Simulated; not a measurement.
Molecular dynamics of ClH₅NSi

Input file:

```yaml
crystal:
  periodic: [false, false, false]
  atoms:
    - { symbol: Si, position_ang: [-0.132291, -0.043697, 0.005968] }
    - { symbol: Cl, position_ang: [0.127877, -0.091921, 2.436275] }
    - { symbol: H, position_ang: [1.253059, 0.13238, -0.507451] }
    - { symbol: H, position_ang: [-0.994861, 1.142205, -0.246299] }
    - { symbol: "N", position_ang: [-0.834831, -1.401293, -0.791249] }
    - { symbol: H, position_ang: [-1.822711, -1.587001, -0.674579] }
    - { symbol: H, position_ang: [-0.311847, -2.265565, -0.849803] }
    - { symbol: H, position_ang: [0.333404, -0.01461, 3.913338] }
magnetization:
  spin_polarized: true
  initial_magnetization: 1
basis:
  gaussian: { orbitals: "6-31G*" }
hamiltonian:
  xc: pbe0
  dispersion: d4
md:
  timestep: 0.5
  n_steps: 200
  ensemble: nve
  temperature: 100.0
  initial_velocities: maxwell_boltzmann
  seed: 5582
```

Launched with:

```bash
$ dft run input.yaml --threads 1 --pin off --max-ram 2048MiB --backend cpu --events-out ev --progress --plain --runs-dir out
```

It starts at the highest image of a converged band, a first-order saddle point between two minima.

Output, in part (step lines, the closing report, with atoms numbered from 0):

```
md step     0: t =     0.00 fs  T =   100.0 K  F+E_penalty+E_count = -21960.03942809 eV  E_kin = 0.077556 eV  conserved = -21959.96187209 eV  (29 SCF iters)
md step     1: t =     0.50 fs  T =    98.2 K  F+E_penalty+E_count = -21960.03798769 eV  E_kin = 0.076144 eV  conserved = -21959.96184377 eV  (26 SCF iters)
md step     2: t =     1.00 fs  T =    93.3 K  F+E_penalty+E_count = -21960.03409039 eV  E_kin = 0.072336 eV  conserved = -21959.96175489 eV  (26 SCF iters)
md step     3: t =     1.50 fs  T =    87.0 K  F+E_penalty+E_count = -21960.02913223 eV  E_kin = 0.067488 eV  conserved = -21959.96164386 eV  (26 SCF iters)
md step     4: t =     2.00 fs  T =    81.6 K  F+E_penalty+E_count = -21960.02483525 eV  E_kin = 0.063270 eV  conserved = -21959.96156499 eV  (26 SCF iters)
md step     5: t =     2.50 fs  T =    78.5 K  F+E_penalty+E_count = -21960.02241853 eV  E_kin = 0.060862 eV  conserved = -21959.96155644 eV  (27 SCF iters)
md step     6: t =     3.00 fs  T =    77.9 K  F+E_penalty+E_count = -21960.02201485 eV  E_kin = 0.060398 eV  conserved = -21959.96161718 eV  (27 SCF iters)
md step     7: t =     3.50 fs  T =    78.6 K  F+E_penalty+E_count = -21960.02269185 eV  E_kin = 0.060985 eV  conserved = -21959.96170730 eV  (27 SCF iters)
[... lines left out ...]
Total energy: -21960.72598605 eV, -807.0417944727 hartree
Atom 0 at    -0.097674     0.029696     0.048794 Å, force     0.195710     0.838342     0.606269 eV/Å
Atom 1 at     0.056212    -0.229730     2.113251 Å, force     0.122190     0.238218     0.162199 eV/Å
Atom 2 at     1.267240     0.222508    -0.460494 Å, force     0.193140    -0.012196    -0.139602 eV/Å
Atom 3 at    -0.950671     1.220522    -0.175711 Å, force    -0.010863    -0.032151    -0.008021 eV/Å
Atom 4 at    -0.807591    -1.363868    -0.600892 Å, force     0.184552    -1.140407     0.030409 eV/Å
Atom 5 at    -1.677009    -1.555106    -0.106442 Å, force    -0.091972    -0.223459    -0.313702 eV/Å
Atom 6 at    -0.177308    -2.167427    -0.442597 Å, force    -0.592752     0.331671    -0.337501 eV/Å
Atom 7 at     1.172124     1.968559    10.342373 Å, force    -0.000006    -0.000016    -0.000051 eV/Å
Dipole moment:    -0.075659    -0.193065    -0.216414 e Å
```

The steps, from the saved trajectory:

| time (fs) | T (K) | potential energy less start (eV) | conserved less start (meV/atom) |
| --- | --- | --- | --- |
| 0 | 100 | 0.000 | 0.00 |
| 3 | 78 | 0.017 | 0.03 |
| 6 | 65 | 0.028 | 0.03 |
| 9 | 66 | 0.027 | 0.01 |
| 12 | 70 | 0.023 | 0.04 |
| 15 | 123 | -0.017 | 0.03 |
| 18 | 211 | -0.086 | 0.02 |
| 21 | 348 | -0.192 | 0.04 |
| 24 | 534 | -0.336 | 0.03 |
| 27 | 742 | -0.498 | 0.00 |
| 30 | 912 | -0.630 | 0.02 |
| 33 | 1027 | -0.719 | 0.01 |
| 36 | 1063 | -0.747 | -0.02 |
| 39 | 963 | -0.669 | 0.01 |
| 42 | 800 | -0.543 | 0.02 |
| 45 | 651 | -0.427 | 0.03 |
| 48 | 615 | -0.399 | 0.05 |
| 51 | 745 | -0.500 | 0.02 |
| 54 | 921 | -0.637 | 0.00 |
| 57 | 1057 | -0.743 | 0.01 |
| 60 | 1114 | -0.787 | 0.01 |
| 63 | 1104 | -0.779 | 0.01 |
| 66 | 1038 | -0.727 | 0.01 |
| 69 | 912 | -0.629 | 0.02 |
| 72 | 769 | -0.519 | 0.02 |
| 75 | 635 | -0.415 | 0.03 |
| 78 | 570 | -0.364 | 0.03 |
| 81 | 575 | -0.368 | 0.03 |
| 84 | 630 | -0.411 | 0.02 |
| 87 | 703 | -0.467 | 0.01 |
| 90 | 750 | -0.504 | 0.02 |
| 93 | 808 | -0.549 | 0.02 |
| 96 | 876 | -0.602 | 0.02 |
| 99 | 960 | -0.667 | 0.01 |

All steps were run. The conserved energy stayed within 0.056 meV per atom of its start (net change 0.0084 meV per atom), so the integration is sound. The kinetic energy rose, since the run started high on the potential surface and went downhill. It ends in pieces (ClH4NSi + H), so much of that is their flight and rotation, not heat. A run of 0.1 ps of so small a system gives no equilibrium averages.

Between its relaxed ends the band would form Cl2–H8 and break Si1–Cl2. These pairs go: Cl2–H8 1.49 → 8.59 Å, Si1–Cl2 2.44 → 2.09 Å. In the last frame they stand as before the step (other bonds may differ from the relaxed reactants and products). It ends as ClH4NSi + H. Pairs count as bonded within 1.25 times the sum of covalent radii (0.12 Å more for H–H).

Last frame:

```xyz
8
Properties=species:S:1:pos:R:3
Si -0.098 0.030 0.049
Cl 0.056 -0.230 2.113
H 1.267 0.223 -0.461
H -0.951 1.220 -0.176
N -0.808 -1.364 -0.601
H -1.677 -1.555 -0.106
H -0.177 -2.167 -0.443
H 1.172 1.969 10.342
```

Time of the run: 5 min on 1 thread of AMD EPYC 9R45 96-Core Processor (Zen 5), with other jobs on the host, peak memory 0.18 GiB.
